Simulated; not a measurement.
Input (PBE/def2-TZVPD):

Input:
```yaml
crystal:
  periodic: [false, false, false]
  atoms:
    - {symbol: C, position_ang: [-0.05316392, -0.04635286, -0.58158914]}
    - {symbol: O, position_ang: [-0.06242287, 0.00239196, 0.58918395]}
    - {symbol: H, position_ang: [0.81836650, 0.25898153, -1.22393672]}
basis:
  gaussian:
    orbitals: def2-TZVPD
hamiltonian:
  xc: {name: PBE}
total_charge: 1
```

End of the output:

```
integrals: 0.01 GiB planned
409 factors; their error is unknown
mean field: 0.15 GiB planned
mean field evaluation 1: about -3070.9853 eV, gradient 9.8e1 eV
mean field evaluation 2: about -2978.9072 eV, gradient 2.0e2 eV
mean field evaluation 4: about -3086.1106 eV, gradient 1.5e1 eV
mean field evaluation 8: about -3086.5604 eV, gradient 2.1e-1 eV
mean field evaluation 16: about -3086.5514 eV, gradient 6.8e-5 eV
mean field -3086.55136930 eV, -113.4286706820 hartree, gradient 6.8e-5 eV, S^2 0.000000; 0 other end points of the search recorded, 0 dependent functions left out
reference -3086.55139294 eV, -113.4286715509 hartree; 7, 7 occupied and 79, 79 virtual orbitals, 409 factors
Total energy: -3086.55139294 eV, -113.4286715509 hartree
```

This state (charge 1, singlet) is run at the relaxed geometry of the species with charge 0 and multiplicity 2.
